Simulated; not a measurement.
Born–Oppenheimer molecular dynamics of AlClH3N (6 atoms, charge 0, multiplicity 1). It starts from a rough guess of a transition structure, not a stationary point.

The calculation used UKS revPBE-D4/def2-SVP.

| Item | Value |
| --- | --- |
| ensemble | NVE (velocity Verlet) |
| time step | 0.5 fs |
| steps asked | 150 |
| starting velocities drawn for | 300 K |
| seed | 772482 |

Frames 0.5 fs apart, positions in Å, forces in eV/Å.

Velocities at 40.0 fs (Å/ps):

```
Al 8.12 -6.50 -6.37
H -14.67 -44.95 -63.15
N 5.32 16.48 17.75
H 11.59 38.98 31.12
Cl -8.37 -1.02 -1.32
H 6.06 -13.11 2.58
```

```xyz
6
Properties=species:S:1:pos:R:3:forces:R:3 time_fs=40.0 energy_less_start_eV=-1.098 T=2440
Al 0.515 0.321 0.322 0.04 -0.60 -0.49
H 1.726 -0.546 -0.713 -0.81 1.07 1.21
N -1.128 -0.282 -0.300 3.78 5.99 5.91
H -1.528 -0.864 -0.848 -1.76 -6.53 -6.51
Cl 0.953 1.831 2.110 -0.58 -1.56 -1.88
H -2.053 -0.079 0.044 -0.67 1.64 1.77
6
Properties=species:S:1:pos:R:3:forces:R:3 time_fs=40.5 energy_less_start_eV=-1.035 T=2319
Al 0.519 0.318 0.319 0.08 -0.57 -0.48
H 1.718 -0.567 -0.743 -0.80 1.10 1.26
N -1.125 -0.274 -0.291 3.88 5.92 5.87
H -1.525 -0.853 -0.840 -1.75 -6.61 -6.67
Cl 0.949 1.831 2.110 -0.55 -1.57 -1.89
H -2.050 -0.084 0.047 -0.85 1.73 1.91
6
Properties=species:S:1:pos:R:3:forces:R:3 time_fs=41.0 energy_less_start_eV=-1.202 T=2622
Al 0.523 0.315 0.316 0.14 -0.52 -0.44
H 1.708 -0.586 -0.770 -0.79 1.13 1.30
N -1.122 -0.264 -0.280 2.86 4.52 4.57
H -1.525 -0.857 -0.848 -0.87 -5.24 -5.42
Cl 0.944 1.830 2.109 -0.52 -1.58 -1.90
H -2.050 -0.084 0.055 -0.82 1.69 1.89
6
Properties=species:S:1:pos:R:3:forces:R:3 time_fs=41.5 energy_less_start_eV=-1.449 T=3082
Al 0.527 0.311 0.313 0.24 -0.46 -0.39
H 1.696 -0.601 -0.794 -0.76 1.15 1.33
N -1.118 -0.254 -0.269 1.27 2.52 2.69
H -1.528 -0.873 -0.869 0.35 -3.18 -3.44
Cl 0.940 1.829 2.108 -0.49 -1.59 -1.91
H -2.052 -0.081 0.068 -0.59 1.56 1.73
6
Properties=species:S:1:pos:R:3:forces:R:3 time_fs=42.0 energy_less_start_eV=-1.624 T=3418
Al 0.531 0.308 0.309 0.34 -0.39 -0.34
H 1.682 -0.615 -0.815 -0.73 1.16 1.35
N -1.113 -0.242 -0.258 -0.31 0.65 0.92
H -1.529 -0.898 -0.899 1.39 -1.18 -1.48
Cl 0.936 1.828 2.107 -0.46 -1.60 -1.91
H -2.055 -0.073 0.084 -0.22 1.35 1.46
6
Properties=species:S:1:pos:R:3:forces:R:3 time_fs=42.5 energy_less_start_eV=-1.679 T=3530
Al 0.535 0.304 0.306 0.45 -0.31 -0.27
H 1.666 -0.625 -0.833 -0.69 1.17 1.36
N -1.109 -0.231 -0.246 -1.57 -0.73 -0.40
H -1.528 -0.925 -0.932 2.04 0.38 0.10
Cl 0.931 1.827 2.106 -0.43 -1.60 -1.92
H -2.059 -0.063 0.104 0.21 1.10 1.12
6
Properties=species:S:1:pos:R:3:forces:R:3 time_fs=43.0 energy_less_start_eV=-1.641 T=3462
Al 0.539 0.301 0.303 0.56 -0.24 -0.20
H 1.649 -0.632 -0.847 -0.65 1.17 1.37
N -1.105 -0.220 -0.234 -2.48 -1.65 -1.26
H -1.521 -0.951 -0.964 2.34 1.47 1.24
Cl 0.927 1.826 2.104 -0.40 -1.61 -1.92
H -2.062 -0.050 0.127 0.64 0.85 0.78
6
Properties=species:S:1:pos:R:3:forces:R:3 time_fs=43.5 energy_less_start_eV=-1.557 T=3305
Al 0.543 0.297 0.299 0.66 -0.16 -0.13
H 1.630 -0.637 -0.858 -0.59 1.16 1.36
N -1.101 -0.210 -0.222 -3.08 -2.19 -1.78
H -1.509 -0.974 -0.994 2.40 2.18 2.02
Cl 0.923 1.825 2.103 -0.38 -1.61 -1.92
H -2.064 -0.034 0.152 1.00 0.62 0.45
6
Properties=species:S:1:pos:R:3:forces:R:3 time_fs=44.0 energy_less_start_eV=-1.469 T=3141
Al 0.548 0.294 0.296 0.73 -0.08 -0.06
H 1.609 -0.639 -0.866 -0.53 1.14 1.35
N -1.098 -0.199 -0.211 -3.42 -2.50 -2.07
H -1.492 -0.991 -1.019 2.31 2.64 2.54
Cl 0.918 1.823 2.101 -0.35 -1.61 -1.92
H -2.063 -0.018 0.178 1.27 0.41 0.16
6
Properties=species:S:1:pos:R:3:forces:R:3 time_fs=44.5 energy_less_start_eV=-1.409 T=3026
Al 0.552 0.290 0.292 0.78 0.01 0.02
H 1.588 -0.638 -0.871 -0.46 1.12 1.33
N -1.096 -0.190 -0.200 -3.55 -2.66 -2.23
H -1.468 -1.002 -1.038 2.13 2.92 2.89
Cl 0.914 1.822 2.099 -0.32 -1.61 -1.92
H -2.060 0.000 0.204 1.42 0.23 -0.09
6
Properties=species:S:1:pos:R:3:forces:R:3 time_fs=45.0 energy_less_start_eV=-1.393 T=2995
Al 0.557 0.287 0.289 0.80 0.10 0.10
H 1.565 -0.635 -0.872 -0.38 1.09 1.29
N -1.094 -0.180 -0.190 -3.50 -2.72 -2.32
H -1.440 -1.006 -1.050 1.91 3.08 3.12
Cl 0.909 1.821 2.097 -0.29 -1.61 -1.92
H -2.052 0.018 0.230 1.47 0.07 -0.28
6
Properties=species:S:1:pos:R:3:forces:R:3 time_fs=45.5 energy_less_start_eV=-1.428 T=3064
Al 0.561 0.283 0.285 0.78 0.20 0.20
H 1.541 -0.629 -0.870 -0.29 1.04 1.24
N -1.093 -0.171 -0.180 -3.28 -2.73 -2.37
H -1.407 -1.003 -1.054 1.65 3.16 3.27
Cl 0.905 1.819 2.095 -0.26 -1.62 -1.92
H -2.042 0.037 0.255 1.41 -0.05 -0.42
```

Of the whole run (75 fs, mean temperature of the second half 3505 K): The conserved energy stayed within 2.4 meV per atom of its start (net change -0.08 meV per atom), so the integration is sound. The system heated up, since it started high on the potential surface and ran downhill. A run of 0.075 ps of so small a system gives no equilibrium averages. The orbitals stay closed-shell, which can raise the energy where a bond breaks towards radicals; this wasn't checked here.

Time of the run: 3.8 min on 1 thread of Intel(R) Xeon(R) Platinum 8488C (Sapphire Rapids) (shared host), peak memory 0.14 GiB.
